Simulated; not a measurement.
We consider cubic perovskite BaTiO3 (cubic high-temperature phase), described by r²SCAN (plane waves, PAW).

Run with plane-wave cutoff 600 eV, 6×6×6 k mesh, no spin polarisation, scalar-relativistic PAW data made under PBE.

Computed at the level's own relaxed cell.

Elastic tensor (GPa, Voigt notation, ions relaxed):

```
  314.6   113.6   113.6     0.0     0.0     0.0
  113.6   314.6   113.6     0.0     0.0     0.0
  113.6   113.6   314.6     0.0     0.0     0.0
    0.0     0.0     0.0   132.7     0.0     0.0
    0.0     0.0     0.0     0.0   132.7     0.0
    0.0     0.0     0.0     0.0     0.0   132.7
```

Worked from these constants: the tetragonal shear constant is C′ = (C11 − C12)/2 = 100.5 GPa against C44 = 132.7 GPa, so the tetragonal shear is the softer. The Zener ratio C44/C′ is 1.32 (1 for an isotropic solid), and the Cauchy pressure C12 − C44 is -19.1 GPa. With C11 + 2C12 = 541.8 GPa all three Born conditions hold; they don't test modes at the zone boundary.

Note: the relaxation could not lower the start's symmetry, so the cell can be a saddle point above a distorted one.
